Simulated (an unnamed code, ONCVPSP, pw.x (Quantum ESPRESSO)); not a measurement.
# pw.x on fcc Ra: one setting changed

Potential: optimised norm-conserving Vanderbilt (ONCV), ONCVPSP 4.0.1, PBEsol; core [Xe] 4f14 5d10, reference 6s2 6p6 7s2; waves: 6s+7s: rc 2.65 bohr, ncon 4, nbas 8, qcut 5 1/bohr, 2 projectors; 6p: rc 2.90 bohr, ncon 4, nbas 9, qcut 5.2 1/bohr, 2 projectors, debl 2.6 Ha; d scattering state at 0.28 Ha: rc 2.45 bohr, ncon 4, nbas 8, qcut 3.5 1/bohr, 2 projectors, debl 3.1 Ha; local part: polynomial inside 2.05 bohr (lpopt 5, dvloc0 0 Ha); core correction: Teter function, fcfact 5, rcfact 1.3. In the d channel the program set the typed energies aside and used 0.050, 3.150 Ha.

The reference run (k-mesh 9³, cutoffs 50/200 Ry, Fermi–Dirac 0.01 Ry, mixing_beta 0.4, conv_thr 1e-9, no spin) gives -0.30 GPa at 68.232 Å³/atom, where all-electron LAPW gives -0.33 GPa. This run, with its own iteration cap, changes degauss to 0.005.

```
&control
  calculation='scf', prefix='x', pseudo_dir='./', outdir='./tmp', tstress=.true., disk_io='none'
/
&system
  ibrav=0, nat=1, ntyp=1, ecutwfc=50, ecutrho=200, nbnd=12,
  occupations='smearing', smearing='fd', degauss=0.005
/
&electrons
  conv_thr=1e-09, mixing_beta=0.4, electron_maxstep=70
/
ATOMIC_SPECIES
Ra 1.0 Ra.UPF
CELL_PARAMETERS angstrom
  0.00000000 3.24329188 3.24329188
  3.24329188 0.00000000 3.24329188
  3.24329188 3.24329188 0.00000000
ATOMIC_POSITIONS crystal
Ra 0.0000 0.0000 0.0000
K_POINTS automatic
9 9 9 0 0 0
```

```bash
pw.x < Ra.scf.in > Ra.scf.out
```

Q: How does the run end?

A: It converges in 6 iterations; the free energy moves by +29.7 meV/atom and the pressure by -0.03 GPa. In a metal, with Fermi–Dirac smearing, F lies below its zero-width value by a term in the square of the width.

```
Message from routine setup:
     using ibrav=0 with symmetry is DISCOURAGED, use correct ibrav instead
     lattice parameter (alat)  =       8.6676  a.u.
     unit-cell volume          =     460.4524 (a.u.)^3
     number of electrons       =        10.00
     number of Kohn-Sham states=           12
     kinetic-energy cutoff     =      50.0000  Ry
     charge density cutoff     =     200.0000  Ry
     scf convergence threshold =      1.0E-09
     Exchange-correlation= PBESOL
     number of k points=    35  Fermi-Dirac smearing, width (Ry)=  0.0050
     iteration #  1     ecut=    50.00 Ry     beta= 0.40
     total energy              =     -54.42362648 Ry
     estimated scf accuracy    <       0.00132428 Ry
     iteration #  2     ecut=    50.00 Ry     beta= 0.40
     total energy              =     -54.42363862 Ry
     estimated scf accuracy    <       0.00024351 Ry
     iteration #  3     ecut=    50.00 Ry     beta= 0.40
     total energy              =     -54.42367952 Ry
     estimated scf accuracy    <       0.00001237 Ry
     iteration #  4     ecut=    50.00 Ry     beta= 0.40
     total energy              =     -54.42368026 Ry
     estimated scf accuracy    <       0.00000013 Ry
     iteration #  5     ecut=    50.00 Ry     beta= 0.40
     total energy              =     -54.42368031 Ry
     estimated scf accuracy    <       0.00000002 Ry
     iteration #  6     ecut=    50.00 Ry     beta= 0.40
     the Fermi energy is     6.1067 ev
!    total energy              =     -54.42368031 Ry
     estimated scf accuracy    <          6.4E-10 Ry
     smearing contrib. (-TS)   =      -0.00149451 Ry
     The total energy is F=E-TS. E is the sum of the following terms:
     one-electron contribution =     -10.70611965 Ry
     hartree contribution      =       7.44939320 Ry
     xc contribution           =     -13.76203380 Ry
     ewald contribution        =     -37.40342555 Ry
     convergence has been achieved in   6 iterations
          total   stress  (Ry/bohr**3)                   (kbar)     P=       -3.25
     Message from routine punch:
     Nothing written, as per user request (disk_io='none')
```

The run took about 7.6 s on one core of a shared host (Intel(R) Xeon(R) 6975P-C, 128 threads, 992 GiB, load 24).

Quantum ESPRESSO was version 7.5.
